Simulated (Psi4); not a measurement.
# N2H3 (hydrazinyl radical): U-revB3LYP/Sadlej-LPol-ds (density fitting)

What is the energy change on altering one bond length of N2H3 (hydrazinyl radical) at U-revB3LYP/Sadlej-LPol-ds (density fitting)? 

The calculation is run with Psi4 1.11.

4 further runs of the same task are left out: 4 set aside as unsound or not needed.

### 1 Starting point

N2H3: 5 atoms, total charge 0, spin state doublet. SMILES: `[NH]N`. Geometry: relaxed at GFN2-xTB. This is one conformer, not always the lowest.

Bond lengths: N1–N2 1.335 Å, N1–H3 1.020 Å, N2–H4 1.011 Å, N2–H5 1.017 Å. Angles: N1–N2–H4 112.8°, N1–N2–H5 121.7°, N2–N1–H3 109.8°, H4–N2–H5 116.1°.

### 2 Energy and one-electron properties at U-revB3LYP/Sadlej-LPol-ds (density fitting)

job.py reads:

```python
import psi4

psi4.set_memory(1600000000)
psi4.set_num_threads(1)
psi4.set_output_file('output.dat', False)

molecule = psi4.geometry("""
0 2
N     -0.33064538    -1.52213660     0.84519891
N     -0.23861572     0.47615429    -0.69141299
H      1.42060161    -1.86922260     1.57053248
H     -1.97111663     1.09188375    -1.20696808
H      1.11975722     1.82330225    -0.51735032
units bohr
symmetry c1
""")

options = {'basis': 'Sadlej-LPol-ds', 'reference': 'uks', 'scf_type': 'df'}
psi4.set_options(options)

e_tot, wfn = psi4.energy('revb3lyp', return_wfn=True)
psi4.oeprop(wfn, 'MBIS_CHARGES', 'MAYER_INDICES')
print(f'revb3lyp energy: {e_tot:.10f} Eh')
for k, v in sorted(psi4.core.scalar_variables().items()):
    print(f'{k:45s} {v:18.10f}')
```

On the command line:

```console
$ python job.py
```

output.dat:

```text
Psi4 1.11 release

   => Loading Basis Set <=

    Name: SADLEJ-LPOL-DS
    Role: ORBITAL
    Keyword: BASIS

         ---------------------------------------------------------
                                   SCF
                              UKS Reference
                        1 Threads,   1525 MiB Core
         ---------------------------------------------------------

  ==> Geometry <==

    Molecular point group: c1
    Full point group: C1

    Geometry (in Bohr), charge = 0, multiplicity = 2:

       Center              X                  Y                   Z               Mass
    ------------   -----------------  -----------------  -----------------  -----------------
         N           -0.092237431975    -1.084077151108     0.780793154506    14.003074004430
         N           -0.000207771975     0.914213738892    -0.755818745494    14.003074004430
         H            1.659009558025    -1.431163151108     1.506126724506     1.007825032230
         H           -1.732708681975     1.529943198892    -1.271373835494     1.007825032230
         H            1.358165168025     2.261361698892    -0.581756075494     1.007825032230

  Running in c1 symmetry.

  Rotational constants: A =      6.95159  B =      1.03682  C =      0.91359 [cm^-1]
  Rotational constants: A = 208403.29706  B =  31083.07097  C =  27388.66605 [MHz]
  Nuclear repulsion =   36.700927768882657

  Charge       = 0
  Multiplicity = 2
  Electrons    = 17
  Nalpha       = 9
  Nbeta        = 8

  ==> Algorithm <==

  SCF Algorithm Type is DF.
  DIIS enabled.
  MOM disabled.
  Fractional occupation disabled.
  Guess Type is SAD.
  Energy threshold   = 1.00e-06
  Density threshold  = 1.00e-06
  Integral threshold = 1.00e-12

  ==> Primary Basis <==

  Basis Set: SADLEJ-LPOL-DS
    Blend: SADLEJ-LPOL-DS
    Number of shells: 49
    Number of basis functions: 111
    Number of Cartesian functions: 117
    Spherical Harmonics?: true
    Max angular momentum: 2

  ==> DFT Potential <==

   => LibXC <=

    Version 7.1.2

   => Composite Functional: REVB3LYP <=

    revB3LYP Hyb-GGA Exchange-Correlation Functional

    Deriv               =              1
    GGA                 =           TRUE
    Meta                =          FALSE

    Exchange Hybrid     =           TRUE
    MP2 Hybrid          =          FALSE

   => Exchange Functionals <=

    0.1300   Slater exchange
    0.6700         Becke 88

   => Exact (HF) Exchange <=

    0.2000               HF

   => Correlation Functionals <=

    0.1600   Vosko, Wilk & Nusair (VWN5_RPA)
    0.8400   Lee, Yang & Parr

   => LibXC Density Thresholds  <==

    XC_HYB_GGA_XC_REVB3LYP:  1.00E-15

   => Molecular Quadrature <=

    Radial Scheme          =       TREUTLER
    Pruning Scheme         =           NONE
    Nuclear Scheme         =       TREUTLER

    Blocking Scheme        =         OCTREE
    BS radius alpha        =              1
    Pruning alpha          =              1
    Radial Points          =             75
    Spherical Points       =            302
    Total Points           =         110187
    Total Blocks           =            885
    Max Points             =            256
    Max Functions          =            111
    Weights Tolerance      =       1.00E-15

   => Loading Basis Set <=

    Name: (SADLEJ-LPOL-DS AUX)
    Role: JKFIT
    Keyword: DF_BASIS_SCF

  ==> Integral Setup <==

  DFHelper Memory: AOs need 0.022 GiB; user supplied 0.762 GiB.
  SCF_SUBTYPE=INCORE selected. In-core MEM_DF algorithm will be used.
  Using in-core AOs.

  ==> MemDFJK: Density-Fitted J/K Matrices <==

    J tasked:                   Yes
    K tasked:                   Yes
    wK tasked:                   No
    Memory [MiB]:               780
    Algorithm:                 Core
    Schwarz Cutoff:           1E-12
    Mask sparsity (%):       0.0000
    Fitting Condition:        1E-10

   => Auxiliary Basis Set <=

  Basis Set: (SADLEJ-LPOL-DS AUX)
    Blend: DEF2-UNIVERSAL-JKFIT
    Number of shells: 68
    Number of basis functions: 208
    Number of Cartesian functions: 246
    Spherical Harmonics?: true
    Max angular momentum: 4

  Cached 100.0% of DFT collocation blocks in 0.355 [GiB].

  Minimum eigenvalue in the overlap matrix is 1.3298155347E-05.
  Reciprocal condition number of the overlap matrix is 1.0235450773E-06.
    Using symmetric orthogonalization.

  ==> Pre-Iterations <==

  SCF Guess: Superposition of Atomic Densities via on-the-fly atomic UHF (no occupation information).

   -------------------------
    Irrep   Nso     Nmo
   -------------------------
     A        111     111
   -------------------------
    Total     111     111
   -------------------------

  ==> Iterations <==

                           Total Energy        Delta E     RMS |[F,P]|

   @DF-UKS iter SAD:  -110.72713494130065   -1.10727e+02   0.00000e+00
   @DF-UKS iter   1:  -110.95964962606223   -2.32515e-01   6.48967e-03 DIIS/ADIIS
   @DF-UKS iter   2:  -110.27906040293007    6.80589e-01   1.10240e-02 DIIS/ADIIS
   @DF-UKS iter   3:  -111.17358622743185   -8.94526e-01   1.53370e-03 DIIS/ADIIS
   @DF-UKS iter   4:  -111.18091801364781   -7.33179e-03   1.24654e-03 DIIS/ADIIS
   @DF-UKS iter   5:  -111.18829433505245   -7.37632e-03   1.22706e-04 DIIS/ADIIS
   @DF-UKS iter   6:  -111.18841198251053   -1.17647e-04   3.67679e-05 DIIS
   @DF-UKS iter   7:  -111.18842756646491   -1.55840e-05   1.38319e-05 DIIS
   @DF-UKS iter   8:  -111.18842996707592   -2.40061e-06   4.21313e-06 DIIS
   @DF-UKS iter   9:  -111.18843015957727   -1.92501e-07   1.00757e-06 DIIS
   @DF-UKS iter  10:  -111.18843017281091   -1.32336e-08   2.20915e-07 DIIS
  Energy and wave function converged.

  ==> Post-Iterations <==

   Electrons on quadrature grid:
      Nalpha   =    8.9999995280 ; deviation = -4.720e-07
      Nbeta    =    7.9999990841 ; deviation = -9.159e-07
      Ntotal   =   16.9999986121 ; deviation = -1.388e-06

   @Spin Contamination Metric:   4.574850073E-03
   @S^2 Expected:                7.500000000E-01
   @S^2 Observed:                7.545748501E-01
   @S   Expected:                5.000000000E-01
   @S   Observed:                5.000000000E-01

    Orbital Energies [Eh]
    ---------------------

    Alpha Occupied:

       1A    -14.359801     2A    -14.316532     3A     -0.992927
       4A     -0.742295     5A     -0.561796     6A     -0.486438
       7A     -0.398520     8A     -0.295827     9A     -0.190026

    Alpha Virtual:

      10A     -0.019507    11A      0.005389    12A      0.019217
      13A      0.039165    14A      0.061834    15A      0.064355
      16A      0.075953    17A      0.081318    18A      0.085262
      19A      0.092658    20A      0.102788    21A      0.109826
      22A      0.139977    23A      0.152026    24A      0.173210
      25A      0.175496    26A      0.183373    27A      0.186387
      28A      0.208181    29A      0.225068    30A      0.232828
      31A      0.239607    32A      0.258715    33A      0.268336
      34A      0.274072    35A      0.285417    36A      0.307718
      37A      0.316706    38A      0.318479    39A      0.338864
      40A      0.352143    41A      0.374334    42A      0.393530
      43A      0.401238    44A      0.416184    45A      0.431771
      46A      0.444009    47A      0.451385    48A      0.466581
      49A      0.481088    50A      0.504906    51A      0.537217
      52A      0.568267    53A      0.587592    54A      0.641102
      55A      0.653851    56A      0.676160    57A      0.722186
      58A      0.746652    59A      0.759907    60A      0.796748
      61A      0.822207    62A      0.839596    63A      0.884145
      64A      0.925449    65A      0.932542    66A      0.977327
      67A      1.000922    68A      1.034579    69A      1.048348
      70A      1.080781    71A      1.105100    72A      1.132547
      73A      1.155028    74A      1.200398    75A      1.259755
      76A      1.393385    77A      1.408374    78A      1.495894
      79A      1.753256    80A      1.963584    81A      2.057577
      82A      2.060598    83A      2.134264    84A      2.186992
      85A      2.245711    86A      2.291633    87A      2.329192
      88A      2.456119    89A      2.479424    90A      2.607777
      91A      2.686636    92A      2.732654    93A      2.783194
      94A      2.934878    95A      2.990916    96A      3.051406
      97A      3.101589    98A      3.237950    99A      3.299221
     100A      3.359830   101A      3.388337   102A      3.472857
     103A      3.576453   104A      3.796161   105A      3.930118
     106A      4.316745   107A      4.606849   108A      4.888392
     109A      5.388686   110A     30.795360   111A     30.989319

    Beta Occupied:

       1A    -14.352955     2A    -14.301033     3A     -0.972160
       4A     -0.714254     5A     -0.554998     6A     -0.475670
       7A     -0.338125     8A     -0.276750

    Beta Virtual:

       9A     -0.046010    10A     -0.018110    11A      0.006482
      12A      0.019735    13A      0.041045    14A      0.062336
      15A      0.064531    16A      0.077314    17A      0.082631
      18A      0.091278    19A      0.093196    20A      0.103740
      21A      0.111190    22A      0.140291    23A      0.151911
      24A      0.174395    25A      0.177264    26A      0.185921
      27A      0.188974    28A      0.208771    29A      0.225139
      30A      0.235290    31A      0.240541    32A      0.261365
      33A      0.271090    34A      0.276874    35A      0.289737
      36A      0.311458    37A      0.319436    38A      0.329132
      39A      0.342796    40A      0.356244    41A      0.376565
      42A      0.396780    43A      0.404941    44A      0.419517
      45A      0.436500    46A      0.447940    47A      0.455995
      48A      0.468999    49A      0.482774    50A      0.507428
      51A      0.539960    52A      0.572776    53A      0.591727
      54A      0.642784    55A      0.656179    56A      0.678684
      57A      0.724031    58A      0.750504    59A      0.761305
      60A      0.801601    61A      0.827510    62A      0.843893
      63A      0.890741    64A      0.936870    65A      0.940627
      66A      0.986902    67A      1.010665    68A      1.046120
      69A      1.065506    70A      1.099526    71A      1.119546
      72A      1.140873    73A      1.165603    74A      1.204937
      75A      1.266170    76A      1.410706    77A      1.416994
      78A      1.499642    79A      1.763420    80A      1.967820
      81A      2.060777    82A      2.064085    83A      2.138372
      84A      2.189230    85A      2.248276    86A      2.297563
      87A      2.337674    88A      2.463076    89A      2.482420
      90A      2.612836    91A      2.697727    92A      2.740626
      93A      2.810798    94A      2.976019    95A      3.007956
      96A      3.073118    97A      3.138197    98A      3.270627
      99A      3.338814   100A      3.377929   101A      3.412918
     102A      3.499367   103A      3.586216   104A      3.839823
     105A      3.938595   106A      4.332391   107A      4.634166
     108A      4.895468   109A      5.402803   110A     30.806954
     111A     31.003833

    Final Occupation by Irrep:
              A
    DOCC [     8 ]
    SOCC [     1 ]
    NA   [     9 ]
    NB   [     8 ]

  @DF-UKS Final Energy:  -111.18843017281091

   => Energetics <=

    Nuclear Repulsion Energy =             36.7009277688826572
    One-Electron Energy =                -222.8919785182135342
    Two-Electron Energy =                  86.9631641697311863
    DFT Exchange-Correlation Energy =     -11.9605435932112130
    Empirical Dispersion Energy =           0.0000000000000000
    VV10 Nonlocal Energy =                  0.0000000000000000
    Total Energy =                       -111.1884301728109108

  UHF NO Occupations:
  HONO-2 :    7  A 1.9993691
  HONO-1 :    8  A 1.9986454
  HONO-0 :    9  A 1.0000000
  LUNO+0 :   10  A 0.0013546
  LUNO+1 :   11  A 0.0006309
  LUNO+2 :   12  A 0.0001479
  LUNO+3 :   13  A 0.0000970

Computation Completed

Properties will be evaluated at   0.000000,   0.000000,   0.000000 [a0]

Properties computed using the SCF density matrix

 Multipole Moments:

 ------------------------------------------------------------------------------------
     Multipole            Electronic (a.u.)      Nuclear  (a.u.)        Total (a.u.)
 ------------------------------------------------------------------------------------

 L = 1.  Multiply by 2.5417464519 to convert [e a0] to [Debye]
 Dipole X            :         -0.1959424            0.6373496            0.4414073
 Dipole Y            :         -0.2944053            1.1710979            0.8766925
 Dipole Z            :          0.0077529           -0.1721823           -0.1644294
 Magnitude           :                                                    0.9952222

 ------------------------------------------------------------------------------------

	total time  =          9 seconds =       0.15 minutes

Properties will be evaluated at   0.000000,   0.000000,   0.000000 [a0]
OEProp: No title given, name of density matrix used for the following properties is 'SCF alpha density'
  ==> Computing MBIS Charges <==

  Electron Count from Grid (Expected Number): 17.00000 (17.00000)
  Difference: -0.00000

  MBIS Charges: (a.u.)
   Center  Symbol  Z      Pop.       Charge
      1       N    7    7.458628   -0.458628
      2       N    7    7.516179   -0.516179
      3       H    1    0.705811    0.294189
      4       H    1    0.642252    0.357748
      5       H    1    0.677129    0.322871

  MBIS Dipoles: [e a0]
   Center  Symbol  Z        X           Y           Z
      1       N    7    0.078018    0.172034   -0.124122
      2       N    7   -0.005068   -0.176028    0.116352
      3       H    1    0.023252   -0.013003    0.013583
      4       H    1   -0.036500   -0.003875   -0.007290
      5       H    1    0.032595    0.015849    0.004588

  MBIS Quadrupoles: [e a0^2]
   Center  Symbol  Z      XX        XY        XZ        YY        YZ        ZZ
      1       N    7   -5.0684   -0.1404    0.0429   -4.9562   -0.0144   -4.8646
      2       N    7   -4.8172    0.0410    0.0499   -4.8987   -0.0375   -4.9704
      3       H    1   -0.3816    0.0025   -0.0044   -0.3576   -0.0120   -0.3648
      4       H    1   -0.3041    0.0101   -0.0005   -0.3003   -0.0104   -0.3108
      5       H    1   -0.3467   -0.0049    0.0100   -0.3556   -0.0139   -0.3539

  MBIS Octupoles: [e a0^3]
   Center  Symbol  Z      XXX       XXY       XXZ       XYY       XYZ       XZZ       YYY       YYZ       YZZ       ZZZ
      1       N    7    0.1637    0.4376   -0.3865    0.2191   -0.0162    0.1003    0.4704    0.1909   -0.0058   -0.5032
      2       N    7   -0.0074   -0.3818    0.2190   -0.0047   -0.0085   -0.0943   -0.5720   -0.2503   -0.0312    0.6278
      3       H    1   -0.0291    0.0029   -0.0039   -0.0072   -0.0036   -0.0089   -0.0012    0.0023   -0.0057   -0.0157
      4       H    1   -0.0182   -0.0117    0.0006   -0.0025   -0.0003   -0.0061   -0.0364   -0.0054   -0.0093    0.0095
      5       H    1    0.0226   -0.0109    0.0038    0.0057    0.0031    0.0016   -0.0398   -0.0052   -0.0082    0.0120

  MBIS Radial Moments:
   Center  Symbol  Z      [a0^2]      [a0^3]      [a0^4]
      1       N    7   14.889097   34.671355   100.087271
      2       N    7   14.686358   33.662585   95.679555
      3       H    1    1.104063    2.014179    4.487268
      4       H    1    0.915282    1.582838    3.332418
      5       H    1    1.056117    1.930794    4.320649

  MBIS Valence Widths: [a0]
   Center  Symbol  Z     Width
      1       N    7    0.462154
      2       N    7    0.456790
      3       H    1    0.361470
      4       H    1    0.345961
      5       H    1    0.360505

  MBIS Valence Charges: (a.u.)
   Center  Symbol  Z     Charge
      1       N    7   -5.790520
      2       N    7   -5.861924
      3       H    1   -0.705811
      4       H    1   -0.642252
      5       H    1   -0.677129

  Mayer Bond Indices:

  Total Bond Index:
  Irrep: 1 Size: 5 x 5

                 1                   2                   3                   4                   5

    1     0.00000000000000     1.32713270782230     0.90690394695205    -0.09440384634650    -0.12480663552012
    2     1.32713270782230     0.00000000000000    -0.24564613753765     1.09609907449100     0.95160740666660
    3     0.90690394695205    -0.24564613753765     0.00000000000000     0.43912345390340     0.28034110434405
    4    -0.09440384634650     1.09609907449100     0.43912345390340     0.00000000000000    -0.05500819370395
    5    -0.12480663552012     0.95160740666660     0.28034110434405    -0.05500819370395     0.00000000000000

  Alpha Contribution:
  Irrep: 1 Size: 5 x 5

                 1                   2                   3                   4                   5

    1     0.00000000000000     0.50739687768453     0.43078504046563    -0.03352475886956    -0.05853575980629
    2     0.50739687768453     0.00000000000000    -0.12240810613513     0.53413684633216     0.48068158574519
    3     0.43078504046563    -0.12240810613513     0.00000000000000     0.22967460206298     0.16238574899854
    4    -0.03352475886956     0.53413684633216     0.22967460206298     0.00000000000000    -0.02314878353744
    5    -0.05853575980629     0.48068158574519     0.16238574899854    -0.02314878353744     0.00000000000000

  Beta Contribution:
  Irrep: 1 Size: 5 x 5

                 1                   2                   3                   4                   5

    1     0.00000000000000     0.81973583013777     0.47611890648641    -0.06087908747693    -0.06627087571383
    2     0.81973583013777     0.00000000000000    -0.12323803140252     0.56196222815884     0.47092582092141
    3     0.47611890648641    -0.12323803140252     0.00000000000000     0.20944885184042     0.11795535534552
    4    -0.06087908747693     0.56196222815884     0.20944885184042     0.00000000000000    -0.03185941016651
    5    -0.06627087571383     0.47092582092141     0.11795535534552    -0.03185941016651     0.00000000000000

  Atomic Valences:

 #  #
 Irrep: 1
      1:    2.014826172907736
      2:    3.129193051442250
      3:    1.380722367661845
      4:    1.385810488343952
      5:    1.052133681786594
```

The script printed:

```text
revb3lyp energy: -111.1884301728 Eh
CURRENT ENERGY                                   -111.1884301728
CURRENT REFERENCE ENERGY                         -111.1884301728
DD SOLVATION ENERGY                                 0.0000000000
DFT FUNCTIONAL TOTAL ENERGY                      -111.1884301728
DFT TOTAL ENERGY                                 -111.1884301728
DFT VV10 ENERGY                                     0.0000000000
DFT XC ENERGY                                     -11.9605435932
GRID ELECTRONS ALPHA                                8.9999995280
GRID ELECTRONS BETA                                 7.9999990841
GRID ELECTRONS TOTAL                               16.9999986121
NUCLEAR REPULSION ENERGY                           36.7009277689
ONE-ELECTRON ENERGY                              -222.8919785182
PCM POLARIZATION ENERGY                             0.0000000000
PE ENERGY                                           0.0000000000
SCF ITERATION ENERGY                             -111.1884301728
SCF ITERATIONS                                     10.0000000000
SCF TOTAL ENERGY                                 -111.1884301728
TWO-ELECTRON ENERGY                                86.9631641697
XC GRID RADIAL POINTS                              75.0000000000
XC GRID SPHERICAL POINTS                          302.0000000000
XC GRID TOTAL POINTS                           110187.0000000000
```

Wall time 14 s (1 thread of AMD EPYC 7B13 (Zen 3), shared host); peak memory 0.61 GiB.

Atomic charges (e):

```csv
atom,MBIS
N1,-0.459
N2,-0.516
H3,+0.294
H4,+0.358
H5,+0.323
```

(Part 1 of 2 ends here.)
